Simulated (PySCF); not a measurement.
Simulated absorption spectrum

Compound: N-methylpyrrole, C₅H₇N.
Numbering: `[CH3:1][n:2]1[cH:3][cH:4][cH:5][cH:6]1` (hydrogens: H7, H8, H9 on C1; H10 on C3; H11 on C4; H12 on C5; H13 on C6)

Structure used (PBE0-D3(BJ)/def2-SVP), in Å, numbered top down from 1:
```xyz
13
C5H7N angstrom
C      1.854    0.004    0.217
N      0.421    0.003    0.089
C     -0.370   -1.113    0.039
C     -1.673   -0.714   -0.172
C     -1.666    0.704   -0.260
C     -0.359    1.112   -0.100
H      2.184    0.929    0.710
H      2.354   -0.068   -0.763
H      2.174   -0.845    0.835
H      0.060   -2.105    0.162
H     -2.537   -1.372   -0.244
H     -2.524    1.356   -0.413
H      0.081    2.108   -0.100
```

Computed with TDDFT PBE0/def2-SVPD, vertical, gas phase, core orbitals frozen in the response in PySCF.

Each state is given a Gaussian of 0.25 eV full width at half maximum, with ε(max) = 2.175×10⁸ f / Δν̃ (Δν̃ the width in cm⁻¹). The width is an assumption, not a result. The curve ends short of the highest state used, and states not computed would add to its high-energy end.

```json
{"E (eV)": "5.37", "ε (L mol⁻¹ cm⁻¹)": "0"}
{"E (eV)": "5.42", "ε (L mol⁻¹ cm⁻¹)": "0"}
{"E (eV)": "5.47", "ε (L mol⁻¹ cm⁻¹)": "0"}
{"E (eV)": "5.52", "ε (L mol⁻¹ cm⁻¹)": "0"}
{"E (eV)": "5.57", "ε (L mol⁻¹ cm⁻¹)": "1"}
{"E (eV)": "5.62", "ε (L mol⁻¹ cm⁻¹)": "1"}
{"E (eV)": "5.67", "ε (L mol⁻¹ cm⁻¹)": "2"}
{"E (eV)": "5.72", "ε (L mol⁻¹ cm⁻¹)": "2"}
{"E (eV)": "5.78", "ε (L mol⁻¹ cm⁻¹)": "3"}
{"E (eV)": "5.83", "ε (L mol⁻¹ cm⁻¹)": "6"}
{"E (eV)": "5.88", "ε (L mol⁻¹ cm⁻¹)": "30"}
{"E (eV)": "5.93", "ε (L mol⁻¹ cm⁻¹)": "136"}
{"E (eV)": "5.98", "ε (L mol⁻¹ cm⁻¹)": "508"}
{"E (eV)": "6.03", "ε (L mol⁻¹ cm⁻¹)": "1534"}
{"E (eV)": "6.08", "ε (L mol⁻¹ cm⁻¹)": "3723"}
{"E (eV)": "6.13", "ε (L mol⁻¹ cm⁻¹)": "7288"}
{"E (eV)": "6.18", "ε (L mol⁻¹ cm⁻¹)": "11560"}
{"E (eV)": "6.23", "ε (L mol⁻¹ cm⁻¹)": "14989"}
{"E (eV)": "6.28", "ε (L mol⁻¹ cm⁻¹)": "16105"}
{"E (eV)": "6.34", "ε (L mol⁻¹ cm⁻¹)": "14086"}
{"E (eV)": "6.39", "ε (L mol⁻¹ cm⁻¹)": "10793"}
{"E (eV)": "6.44", "ε (L mol⁻¹ cm⁻¹)": "7403"}
{"E (eV)": "6.49", "ε (L mol⁻¹ cm⁻¹)": "4778"}
{"E (eV)": "6.54", "ε (L mol⁻¹ cm⁻¹)": "3296"}
{"E (eV)": "6.59", "ε (L mol⁻¹ cm⁻¹)": "2904"}
{"E (eV)": "6.64", "ε (L mol⁻¹ cm⁻¹)": "3135"}
{"E (eV)": "6.69", "ε (L mol⁻¹ cm⁻¹)": "3325"}
{"E (eV)": "6.74", "ε (L mol⁻¹ cm⁻¹)": "3021"}
{"E (eV)": "6.79", "ε (L mol⁻¹ cm⁻¹)": "2244"}
{"E (eV)": "6.84", "ε (L mol⁻¹ cm⁻¹)": "1347"}
```

(1) Where are the band maxima, and which computed states make them?

(2) On this curve, what absorbance would a 10⁻⁵ mol/L sample give at 193 nm over a 1 cm path?

(3) Coming from long wavelengths, where does ε first pass 100 L mol⁻¹ cm⁻¹?

Answers

(1) 198 nm (6.28 eV), ε about 16000, made up of S2 (84%) and S3 (11%); 185 nm (6.69 eV), ε about 3300, made up of S6 (95%) (ε in L mol⁻¹ cm⁻¹; maxima over ε = 5, shares over 10%). The states used: S1 5.74 eV (f 0.0000); S2 6.25 eV (f 0.128); S3 6.38 eV (f 0.026); S4 6.41 eV (f 0.018); S5 6.56 eV (f 0.0008); S6 6.70 eV (f 0.030); S7 7.19 eV (f 0.0083); S8 7.27 eV (f 0.0026); S9 7.40 eV (f 0.053); S10 7.44 eV (f 0.0002).

(2) 193 nm is 6.424 eV, where ε is about 8400 L mol⁻¹ cm⁻¹, so A = ε c l ≈ 0.084 (Beer–Lambert, with the gas-phase spectrum and the assumed width).

(3) At about 209 nm (5.92 eV), 0.18 eV above S1.

All these states lie below the vertical ionisation energy of 8.08 eV (ΔSCF).

Run time: the TDDFT PBE0/def2-SVPD run behind this (13 atoms in its input) needed 61 s on one thread (processor not recorded).
